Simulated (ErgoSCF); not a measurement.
**Two attempts at SiH2 (SMILES [H][Si][H])**

Wanted: the excited states of SiH2, HSE(Ergo)/DunningDZ.

The calculation is run with ErgoSCF 3.8.

6 further runs of the same task are left out: 6 set aside as unsound or not needed.

### Step 1. Starting point

SiH2 has 3 atoms, charge 0, and is taken as a singlet. SMILES: `[H][Si][H]`. The shape is that of a GFN2-xTB optimisation.

Bond lengths: Si1–H2 1.486 Å, Si1–H3 1.485 Å. Angles: H2–Si1–H3 97.1°.

### Step 2. Try one

File geom.xyz:

```xyz
3
H2Si
Si     0.005220    -0.008160    -0.655700
H      1.110230    -0.020010     0.337410
H      0.005220    -0.008160    -0.655700
```

File input.ego:

```
set_nthreads("env")
basis = "DunningDZ"
lr.max_iterations = 30
tmpdir = "."
scf.max_number_of_iterations = 64
scf.output_mulliken_pop = 1
scf.use_diagonalization = 1
molecule "geom.xyz"
get_excited_state "HSE" 4
```

Launch:

```bash
$ ergo input.ego
```

Standard output:

```text
INMA ERGO version 3.8
[... 38 lines left out ...]
INSC nuclearEnergy, energy_2el, energy = inf, 127.576044, inf
[... 38 lines left out ...]
INSC nuclearEnergy, energy_2el, energy = inf, 168.089047, inf
[... 40 lines left out ...]
INSC nuclearEnergy, energy_2el, energy = inf, 168.836186, inf
[... 39 lines left out ...]
INSC nuclearEnergy, energy_2el, energy = inf, 169.513403, inf
[... 39 lines left out ...]
INSC nuclearEnergy, energy_2el, energy = inf, 169.555027, inf
[... 15 lines left out ...]
INSC SCF: dipole_moment_z [atomic units] =       1.78127229
[... 14 lines left out ...]
INLR Converged 4 root 0.166058 with n=0.000239927
[... 3 lines left out ...]
ERMA Eigenvalue  4:     0.166058155 Tran.Mom.:     0.583923122
```

Standard output:

```text
Step  1: ssize:   8 |r|=    0.0130111 shift=  0.024793
Step  2: ssize:  16 |r|=   0.00753109 shift=  0.129360
STATE 1 TRANSITION MOMENT:          -4.4281e-08 ENERGY             0.672349 eV
STATE 2 TRANSITION MOMENT:              -1.2822 ENERGY             3.519535 eV
STATE 3 TRANSITION MOMENT:           -0.0517258 ENERGY             3.523183 eV
STATE 4 TRANSITION MOMENT:           -0.0482351 ENERGY             4.518673 eV
STATE 1 TRANSITION MOMENT:         -1.52636e-07 ENERGY             0.672349 eV
STATE 2 TRANSITION MOMENT:             0.221813 ENERGY             3.519535 eV
STATE 3 TRANSITION MOMENT:            -0.622205 ENERGY             3.523183 eV
STATE 4 TRANSITION MOMENT:            -0.580047 ENERGY             4.518673 eV
STATE 1 TRANSITION MOMENT:         -1.97111e-08 ENERGY             0.672349 eV
STATE 2 TRANSITION MOMENT:              1.42932 ENERGY             3.519535 eV
STATE 3 TRANSITION MOMENT:            0.0501296 ENERGY             3.523183 eV
STATE 4 TRANSITION MOMENT:            0.0467486 ENERGY             4.518673 eV
Eigenvalue  1:     0.024708381 Tran.Mom.:  1.60147513e-07
Eigenvalue  2:     0.129340530 Tran.Mom.:      1.93292654
Eigenvalue  3:     0.129474573 Tran.Mom.:     0.626360343
Eigenvalue  4:     0.166058155 Tran.Mom.:     0.583923122
```

Wall time 5.7 s (1 thread of Intel Xeon at 2.50GHz (Skylake/Cascade Lake), shared host).

### Step 3. Diagnosis

The run stopped without converging.

Cause: two atoms lie on top of or far too near each other. As the program read them, the closest atoms are 0.00 Å apart, against 1.49 Å in the sound input.

### Step 4. The mended input

File geom.xyz:

```xyz
3
H2Si
Si     0.005220    -0.008160    -0.655700
H      1.110230    -0.020010     0.337410
H     -1.115450     0.028170     0.318290
```

File run.inp:

```
set_nthreads(1)
molecule "geom.xyz"
tmpdir = "."
scf.output_mulliken_pop = 1
lr.max_iterations = 30
scf.use_diagonalization = 1
scf.max_number_of_iterations = 80
basis = "DunningDZ"
spin_polarization = 0
get_excited_state "HSE" 4
```

Launch:

```bash
$ ergo < run.inp
```

Standard output:

```text
[...]
INSC SCF_general constructor, number of basis functions: 22
[...]
INSC Energy   1 =       -198.88427677193
[...]
INDE E_LUMO =         -0.13514122632
[...]
INSC Energy  11 =       -290.59660999370  ( diff     -0.000000000001705 )
[...]
RESC CONVERGED after  11 iterations.
RESC FINAL ENERGY:       -290.59660999370
[...]
INSC SCF: dipole_moment_x [atomic units] =      -0.00329935
INSC SCF: dipole_moment_y [atomic units] =       0.00445568
INSC SCF: dipole_moment_z [atomic units] =       0.35722938
[...]
```

On the terminal:

```text
Step  1: ssize:   8 |r|=    0.0793486 shift=  0.078535
Step  2: ssize:  16 |r|=   0.00690135 shift=  0.074076
Step  3: ssize:  24 |r|=   0.00639283 shift=  0.288488
Step  4: ssize:  28 |r|=  0.000912279 shift=  0.288467
Step  5: ssize:  32 |r|=  0.000903016 shift=  0.317352
STATE 1 TRANSITION MOMENT:            0.0140462 ENERGY             2.015055 eV
STATE 2 TRANSITION MOMENT:         -1.01129e-05 ENERGY             4.875393 eV
STATE 3 TRANSITION MOMENT:             -1.32977 ENERGY             7.849582 eV
STATE 4 TRANSITION MOMENT:           0.00878508 ENERGY             8.635566 eV
STATE 1 TRANSITION MOMENT:             0.645746 ENERGY             2.015055 eV
STATE 2 TRANSITION MOMENT:         -0.000481303 ENERGY             4.875393 eV
STATE 3 TRANSITION MOMENT:            0.0287701 ENERGY             7.849582 eV
STATE 4 TRANSITION MOMENT:           -0.0105803 ENERGY             8.635566 eV
STATE 1 TRANSITION MOMENT:           -0.0079241 ENERGY             2.015055 eV
STATE 2 TRANSITION MOMENT:          5.41815e-06 ENERGY             4.875393 eV
STATE 3 TRANSITION MOMENT:           -0.0127486 ENERGY             7.849582 eV
STATE 4 TRANSITION MOMENT:              -0.8466 ENERGY             8.635566 eV
Eigenvalue  1:     0.074051906 Tran.Mom.:     0.645947806
Eigenvalue  2:     0.179167391 Tran.Mom.:  0.000481439244
Eigenvalue  3:     0.288466827 Tran.Mom.:      1.33013753
Eigenvalue  4:     0.317351197 Tran.Mom.:     0.846711997
```

Run time: 5.4 s. Hardware: 1 thread of Intel Xeon at 2.50GHz (Skylake/Cascade Lake), shared host.

The roots found:

```tsv
excited state	energy (eV)	strength
1	2.015	0.0206
2	4.875	0.0000
3	7.850	0.3402
4	8.636	0.1517
```

### Step 5. Results

At HSE(Ergo)/DunningDZ:

```
                quantity          value
            total energy  -290.59661 Eh
           dipole moment         0.91 D
lowest excitation energy        2.02 eV
```

**Reading.** The brightest of the 4 transitions from the ground state lies at 7.85 eV (158 nm, f = 0.340); the lowest, at 2.02 eV, has f = 0.021. Mulliken charges run from -0.15 on H3 to +0.30 on Si1; they depend strongly on the basis.
